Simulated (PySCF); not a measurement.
Mapped SMILES: `[CH3:1][CH2:2][C:3](=[O:4])[O:5][CH3:6]`. Hydrogens are named by the atom that carries them.

GIAO shifts from PySCF on PBE0-D3(BJ)/def2-TZVP geometries (one conformer, non-relativistic, equivalent nuclei averaged), against TMS at the same level and in the same medium; PCM means IEF-PCM chloroform.

Measured (solution, not stated per compound (mostly CDCl3 or CCl4); Pretsch, Buehlmann, Badertscher, Structure Determination of Organic Compounds, 4th ed. (2009)): C2 27.2, C1 9.2, H(C2) 2.32, H(C1) 1.15 ppm.

Question: Which unscaled values do B97-2/pcSseg-2, gas; WP04/pcSseg-2, PCM; wB97X-D/pcSseg-2, PCM give, and how close are they?

Answer: 
| atoms | measured | B97-2/pcSseg-2, gas | WP04/pcSseg-2, PCM | wB97X-D/pcSseg-2, PCM |
| --- | --- | --- | --- | --- |
| C2 | 27.2 | 30.1 | 33.4 | 31.3 |
| C1 | 9.2 | 10.7 | 12.7 | 10.5 |
| H(C2) | 2.32 | 2.34 | 2.49 | 2.47 |
| H(C1) | 1.15 | 1.05 | 1.09 | 1.04 |

Mean absolute error for 13C: B97-2/pcSseg-2, gas 2.2, WP04/pcSseg-2, PCM 4.8, wB97X-D/pcSseg-2, PCM 2.7 ppm.

Mean absolute error for 1H: B97-2/pcSseg-2, gas 0.06, WP04/pcSseg-2, PCM 0.12, wB97X-D/pcSseg-2, PCM 0.13 ppm.

Wall time of the runs with 14 atoms in the input: B97-2/pcSseg-2 NMR shielding, 33 s; WP04/pcSseg-2 NMR shielding, 38 s; wB97X-D/pcSseg-2 NMR shielding, 45 s. They ran on 2 threads of AMD EPYC 7R43. This isn't a like-for-like benchmark. The hosts were shared, so the times are rough.
